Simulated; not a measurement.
TePb (rock salt, Fm-3m), DFT-PBE with PAW potentials, all energies at zero smearing, with the estimated change up to a 700 eV cutoff added, with one set of potentials and settings (totals compare only within such a set). Cell of 2 atoms (1 Te, 1 Pb): -18887.189 eV.

| element | reference phase | E (eV/atom) |
|---|---|---|
| Te | P3_221, 3 atoms in the cell | -6979.9590 |
| Pb | Fm-3m, 1 atoms in the cell | -11906.4191 |

Formation energy per atom, worked out: (-18887.189 − 1×(-6979.9590) − 1×(-11906.4191))/2 = -0.405 eV/atom (-39 kJ per mol of atoms), at 0 K, without zero-point energy or fitted corrections.

Measured, for comparison: ΔH_f (eV/atom) -0.37 [room temperature; 298 K; as given in CRC Handbook of Chemistry and Physics, Standard Thermodynamic Properties of Chemical Substances] against -0.41. The calculation is for a static lattice.

The PBE relaxation kept the symmetry of its start. The references are the lowest solids computed at this level, not always the standard phases. Scalar-relativistic: spin–orbit coupling is off unless named, which matters more the heavier the elements.

Potentials: the later of the program's two PAW sets.
